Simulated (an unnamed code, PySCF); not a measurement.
Species: C₃H₃, net charge 0, doublet state. It need not be the lowest isomer of its formula. 
Structure (B3LYP-D3(BJ)/def2-TZVP (unnamed code) minimum search):
SMILES: [CH]1[CH][CH]1
```xyz
6

C      0.0286     0.7740    -0.0493
C     -0.7338    -0.4315     0.2393
C      0.6852    -0.3567    -0.0746
H      0.0445     1.8447    -0.1540
H     -1.5455    -0.8902    -0.3235
H      1.6206    -0.8695    -0.2148
```
Charge 0, spin multiplicity 2.


Quantity: enthalpy of formation at 298 K (from the atomisation energy, B3LYP-D3(BJ)/def2-TZVP harmonic zero-point and thermal terms from PySCF, and the atoms' enthalpies of formation in the G2/97 table; no spin-orbit terms, and no core term in the frozen-core levels), in eV. Cores are frozen in the correlated levels unless marked. UHF or UKS for open shells. No spin-orbit coupling. Non-relativistic. The coupled-cluster limit lacks core correlation, which all-electron functionals hold. CBS marks a two-point X^-3 extrapolation of the correlation energy; Hartree-Fock from the larger set. The bracket is a focal-point correction in the basis named.

```json
[
 {"level": "HF/cc-pVTZ", "program": "unnamed code", "enthalpy of formation at 298 K (eV)": "11.96", "minus last row": "6.84"},
 {"level": "BLYP-D4/def2-TZVPD", "program": "unnamed code + dftd4", "enthalpy of formation at 298 K (eV)": "4.88", "minus last row": "-0.24"},
 {"level": "TPSS/def2-TZVPD", "program": "PySCF", "enthalpy of formation at 298 K (eV)": "4.64", "minus last row": "-0.48"},
 {"level": "TPSS-D3(BJ)/def2-TZVPD", "program": "PySCF + dftd3", "enthalpy of formation at 298 K (eV)": "4.54", "minus last row": "-0.58"},
 {"level": "PBE0/6-31G*", "program": "unnamed code", "enthalpy of formation at 298 K (eV)": "4.63", "minus last row": "-0.49"},
 {"level": "PBE0-D3(BJ)/def2-TZVP", "program": "unnamed code + dftd3", "enthalpy of formation at 298 K (eV)": "4.48", "minus last row": "-0.64"},
 {"level": "CAM-B3LYP/def2-TZVPD", "program": "unnamed code", "enthalpy of formation at 298 K (eV)": "4.93", "minus last row": "-0.19"},
 {"level": "MP2/cc-pVTZ", "program": "unnamed code", "enthalpy of formation at 298 K (eV)": "5.20", "minus last row": "0.08"},
 {"level": "CCSD/6-31G", "program": "unnamed code", "enthalpy of formation at 298 K (eV)": "9.08", "minus last row": "3.96"},
 {"level": "RI-MP2/CBS(aug-cc-pVTZ,aug-cc-pVQZ)+[CCSD(T)-MP2]/aug-cc-pVTZ", "program": "unnamed code", "enthalpy of formation at 298 K (eV)": "5.12", "minus last row": "0.00"}
]
```
